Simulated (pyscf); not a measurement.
Cl–Ge•(Cl)–Cl + water (H₂O) → HO–Ge(Cl)(Cl)–Cl + H atom (H•), a substitution at O (doublet surface; H–O broken, Ge–O formed). PySCF, gas phase, ωB97X-D3(BJ)/def2-SVP geometries. Energies in kJ/mol from the separated reactants.

Small-basis levels: PySCF, no dispersion term, spherical d functions. Open shells are spin-unrestricted. 

In single points HF/6-31G*+LANL2DZ puts the saddle at 198.3 kJ/mol and the reaction energy at +54.3 kJ/mol. Should these be trusted to within a few kcal/mol? Compare with ωB97M-D3(BJ)/def2-TZVP.

ωB97M-D3(BJ)/def2-TZVP gives ΔE‡ = 153.9 kJ/mol and ΔE = +89.2 kJ/mol. HF/6-31G*+LANL2DZ lies 44.4 kJ/mol over it in the barrier and 34.9 kJ/mol under it in the reaction energy, so on this step it does not hold to within 12.6 kJ/mol. ωB97M-D3(BJ)/def2-TZVP has limits of its own. On the reactant side the descent ends in a complex, 22.2 kJ/mol under the separated species and 174.3 kJ/mol under the saddle at ωB97X-D3(BJ)/def2-TZVP. The same reactants have a lower exit, to HCl + HO–Ge•(Cl)–Cl (barrier +50.0 kJ/mol at ωB97M-D3(BJ)/def2-TZVP, against +153.9 kJ/mol here). One saddle was located; it need not be the lowest between these sides. The angle at the attacked O is 150°. In the def2 sets elements up to Kr have no core potential.
